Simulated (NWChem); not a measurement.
# One shape, several levels: BCl2 (SMILES Cl[B]Cl)

Wanted: a comparison of 5 runs (UBLYP/def2-TZVP, U-r2SCAN/def2-TZVP, UBHLYP/def2-TZVP, UM06-2X/def2-TZVP, USVWN5/def2-TZVP) of BCl2. 

Program for the calculation: NWChem 7.3.0.

## (1) The structure to begin with

BCl2: 3 atoms, total charge 0, spin state doublet. SMILES: `Cl[B]Cl`. The B2–Cl3 distance was set to 2.579 Å, away from the relaxed value.

Bond lengths: Cl1–B2 1.720 Å. A long bond or contact: B2–Cl3 2.579 Å.

## (2) A single-point energy at UBLYP/def2-TZVP (run 1)

struct.nw reads:

```
start struct
title "BCl2 energy"
memory total 2200 mb
geometry noautosym nocenter noautoz
  Cl     0.098814    -2.306260    -0.205288
  B     -0.736586    -0.830960    -0.492188
  Cl     0.081500     1.511100     0.213700
end
basis spherical bse
  * library def2-TZVP
end
dft
  xc becke88 lyp
  mult 2
  grid fine
  convergence energy 1e-08
  iterations 100
  mulliken
  print low
end
task dft
```

Launch:

```console
nwchem struct.nw > struct.out
```

The log of the run:

```text
[...]
 d= 0,ls=0.0,diis     1   -945.0355837686 -1.03D+03  1.32D-02  4.73D-01     2.1
[...]
 d= 0,ls=0.5,diis    77   -945.1983208222 -8.01D-09  2.09D-08  1.12D-08   132.0
[...]
         Total DFT energy =     -945.198320828766
      One electron energy =    -1469.397083914154
           Coulomb energy =      501.173007361188
    Exchange-Corr. energy =      -60.394504191057
 Nuclear repulsion energy =       83.420259915257
[...]
      Total Density - Mulliken Population Analysis
     ---------------------------------------------
    Atom       Charge   Shell Charges
 -----------   ------   -------------------------------------------------------
    1 Cl  17    16.93   2.01  0.43  1.53  1.18  0.75  4.19  1.66  1.16  2.74  1.24  0.01  0.03  0.00
    2 B    5     4.80   0.92  1.05  0.65  0.67  0.15  0.63  0.49  0.13  0.03  0.07  0.01
    3 Cl  17    17.27   2.01  0.43  1.53  1.18  0.83  4.19  1.66  1.15  2.61  1.68  0.00  0.01  0.00
[...]
      <S2> =      0.7599 (Exact =     0.7500)
[...]
```

Run time: 2.2 min. Hardware: 1 thread of Intel Xeon Platinum 8559C (Emerald Rapids), shared host; peak memory 0.12 GiB.

## (3) The energy at U-r2SCAN/def2-TZVP (run 2)

run.py reads:

```python
from ase import Atoms
from ase.calculators.nwchem import NWChem

system = Atoms(['Cl', 'B', 'Cl'], positions=[
    [0.098814, -2.306260, -0.205288],
    [-0.736586, -0.830960, -0.492188],
    [0.081500, 1.511100, 0.213700],
])

calc = NWChem(
    label='bcl2',
    theory='dft',
    memory='2200 mb',
    basis='def2-TZVP',
    basispar='spherical bse',
    dft={'xc': 'r2scan', 'mult': '2', 'grid': 'fine', 'convergence': 'energy 1e-08', 'iterations': '100', 'mulliken': None},
    task='energy',
)
system.calc = calc

print(f"energy = {system.get_potential_energy():.6f} eV")
```

Launch:

```console
export ASE_NWCHEM_COMMAND="nwchem PREFIX.nwi > PREFIX.nwo"
python run.py
```

The log of the run:

```text
energy = -25718.187940 eV
```

The calculator wrote bcl2.nwi:

```
title "bcl2"

permanent_dir bcl2

scratch_dir bcl2

start bcl2

geometry units angstrom nocenter noautosym noautoz
  Cl 9.8813999999999999e-02 -2.3062600000000000e+00 -2.0528800000000000e-01
  B  -7.3658599999999996e-01 -8.3096000000000003e-01 -4.9218800000000001e-01
  Cl 8.1500000000000003e-02 1.5111000000000001e+00 2.1370000000000000e-01
end

memory 2200 mb

basis spherical bse noprint
   * library def2-TZVP
end

dft
  xc r2scan
  mult 2
  grid fine
  convergence energy 1e-08
  iterations 100
  mulliken
end

task dft energy
```

bcl2.nwo:

```text
Northwest Computational Chemistry Package (NWChem) 7.3.0
             --------------------------------------------------------

           Job information
           ---------------

    nwchem branch   = 7.3.0
    use scalapack   = T
    input           = bcl2.nwi
    prefix          = bcl2.
    data base       = bcl2/bcl2.db
    status          = startup
    nproc           =        1

           Memory information
           ------------------

[... 5 lines left out ...]
    hardfail = no
[... 35 lines left out ...]
            Nuclear Dipole moment (a.u.)
[... 56 lines left out ...]
          Convergence on density requested:  1.00D-05
[... 23 lines left out ...]
          Convergence aids based upon iterative change in
[... 29 lines left out ...]
 2-e energy   =     441.542864
[... 50 lines left out ...]
           Coulomb energy =      501.119722918137
[... 761 lines left out ...]
                     DFT Final Beta Molecular Orbital Analysis
[... 855 lines left out ...]
     Multipole analysis of the density
     ---------------------------------

     L   x y z        total         alpha         beta         nuclear
     -   - - -        -----         -----         ----         -------
     0   0 0 0     -0.000000    -20.000000    -19.000000     39.000000

     1   1 0 0     -0.173041      1.241025     -0.246986     -1.167080
[... 8 lines of this table left out ...]
     2   0 0 2    -22.874737    -17.514693    -15.016308      9.656264

 Task  times  cpu:      119.8s     wall:      119.8s
 Total times  cpu:      119.8s     wall:      119.8s
```

It took 2 min on 1 thread of Intel Xeon Platinum 8559C (Emerald Rapids), shared host; peak memory 0.12 GiB.

Run 3 isn't shown in full; the table further down has it.

## (4) A single-point energy at UM06-2X/def2-TZVP (run 4)

job.xyz reads:

```xyz
3
BCl2
Cl     0.098814    -2.306260    -0.205288
B     -0.736586    -0.830960    -0.492188
Cl     0.081500     1.511100     0.213700
```

run.py reads:

```python
from ase.io import read
from ase.calculators.nwchem import NWChem

molecule = read('job.xyz')

calc = NWChem(
    label='job',
    theory='dft',
    memory='2200 mb',
    basis='def2-TZVP',
    basispar='spherical bse',
    dft={'xc': 'm06-2x', 'mult': '2', 'grid': 'fine', 'convergence': 'energy 1e-08', 'iterations': '100', 'mulliken': None},
    task='energy',
)
molecule.calc = calc

e = molecule.get_potential_energy()
print(f"E = {e:.6f} eV")
```

Launch:

```console
export ASE_NWCHEM_COMMAND="nwchem PREFIX.nwi > PREFIX.nwo"
python run.py
```

The log of the run:

```text
E = -25718.992167 eV
```

The calculator wrote job.nwi:

```
title "job"

permanent_dir job

scratch_dir job

start job

geometry units angstrom nocenter noautosym noautoz
  Cl 9.8813999999999999e-02 -2.3062600000000000e+00 -2.0528800000000000e-01
  B  -7.3658599999999996e-01 -8.3096000000000003e-01 -4.9218800000000001e-01
  Cl 8.1500000000000003e-02 1.5111000000000001e+00 2.1370000000000000e-01
end

memory 2200 mb

basis spherical bse noprint
   * library def2-TZVP
end

dft
  xc m06-2x
  mult 2
  grid fine
  convergence energy 1e-08
  iterations 100
  mulliken
end

task dft energy
```

job.nwo:

```text
Northwest Computational Chemistry Package (NWChem) 7.3.0
             --------------------------------------------------------

           Job information
           ---------------

    nwchem branch   = 7.3.0
    use scalapack   = T
    input           = job.nwi
    prefix          = job.
    data base       = job/job.db
    status          = startup
    nproc           =        1

           Memory information
           ------------------

[... 5 lines left out ...]
    hardfail = no
[... 35 lines left out ...]
            Nuclear Dipole moment (a.u.)
[... 56 lines left out ...]
          Convergence on density requested:  1.00D-05
[... 24 lines left out ...]
          Convergence aids based upon iterative change in
[... 29 lines left out ...]
 2-e energy   =     441.542864
[... 50 lines left out ...]
           Coulomb energy =      501.301451875509
[... 760 lines left out ...]
                     DFT Final Beta Molecular Orbital Analysis
[... 853 lines left out ...]
     Multipole analysis of the density
     ---------------------------------

     L   x y z        total         alpha         beta         nuclear
     -   - - -        -----         -----         ----         -------
     0   0 0 0     -0.000000    -20.000000    -19.000000     39.000000

     1   1 0 0     -0.228210      1.151014     -0.212144     -1.167080
[... 8 lines of this table left out ...]
     2   0 0 2    -22.978296    -17.502476    -15.132084      9.656264

 Task  times  cpu:       33.2s     wall:       33.2s
 Total times  cpu:       33.2s     wall:       33.2s
```

Run time: 34 s. Hardware: 1 thread of Intel Xeon Platinum 8559C (Emerald Rapids), shared host; peak memory 0.11 GiB.

## (5) A single-point energy at USVWN5/def2-TZVP (run 5)

bcl2.nw reads:

```
start bcl2
title "BCl2"
memory 2200 mb
geometry units angstrom noautosym nocenter noautoz
  Cl    0.098814   -2.306260   -0.205288
  B    -0.736586   -0.830960   -0.492188
  Cl    0.081500    1.511100    0.213700
end
basis "ao basis" spherical bse
  * library def2-TZVP
end
dft
  xc slater vwn_5
  mult 2
  grid fine
  convergence energy 1e-08
  maxiter 100
  mulliken
end
task dft energy
```

Launch:

```console
nwchem bcl2.nw > bcl2.out
```

The log of the run:

```text
[...]
          Wavefunction type:  spin polarized.
          No. of atoms     :     3
          No. of electrons :    39
[...]
          Charge           :     0
          Spin multiplicity:     2
[...]
          AO basis - number of functions:   105
[...]
              XC Information
              --------------
                        Slater Exchange Functional  1.000 local
                      VWN V Correlation Functional  1.000 local
[...]
 d= 0,ls=0.0,diis     1   -941.7855476692 -1.03D+03  1.31D-02  6.00D-01     1.7
[...]
 d= 0,ls=0.5,diis    76   -941.9545191846 -8.70D-09  1.07D-08  1.17D-08    93.0
[...]
         Total DFT energy =     -941.954519191630
      One electron energy =    -1468.989363087659
           Coulomb energy =      500.690458270340
    Exchange-Corr. energy =      -57.075874289568
 Nuclear repulsion energy =       83.420259915257
[...]
      Total Density - Mulliken Population Analysis
     ---------------------------------------------
    Atom       Charge   Shell Charges
 -----------   ------   -------------------------------------------------------
    1 Cl  17    16.89   2.01  0.42  1.53  1.18  0.76  4.18  1.67  1.16  2.71  1.21  0.01  0.03  0.00
    2 B    5     4.85   0.90  1.07  0.61  0.71  0.14  0.62  0.54  0.13  0.03  0.08  0.01
    3 Cl  17    17.27   2.01  0.42  1.53  1.17  0.83  4.18  1.67  1.15  2.61  1.68  0.00  0.01  0.00
[...]
      <S2> =      0.7554 (Exact =     0.7500)
[...]
```

Wall time 95 s (1 thread of Intel Xeon Platinum 8559C (Emerald Rapids), shared host); peak memory 0.12 GiB.

## (6) Overview of the runs

```
run               level  energy (Eh)   ⟨S²⟩  wall time
  1     UBLYP/def2-TZVP  -945.198321  0.760    2.2 min
  2  U-r2SCAN/def2-TZVP  -945.125982  0.776      2 min
  3    UBHLYP/def2-TZVP  -945.184470  0.809       29 s
  4   UM06-2X/def2-TZVP  -945.155537  0.779       34 s
  5    USVWN5/def2-TZVP  -941.954519  0.755       95 s
```

## (7) Outcome

```
                                 quantity          value
                      run 5: total energy  -941.95452 Eh
                     run 5: dipole moment         4.12 D
run 5: HOMO energy (highest over α and β)       -6.74 eV
 run 5: LUMO energy (lowest over α and β)       -5.59 eV
                              run 5: ⟨S²⟩          0.755
```

What this shows: Over runs 2, 3, 4, 5 the dipole moment (its size) runs from 4.02 D (UBHLYP/def2-TZVP) to 4.37 D (UM06-2X/def2-TZVP). Totals of different functionals can't be ranked against each other. All runs together took 6.9 min, the longest 2.2 min.
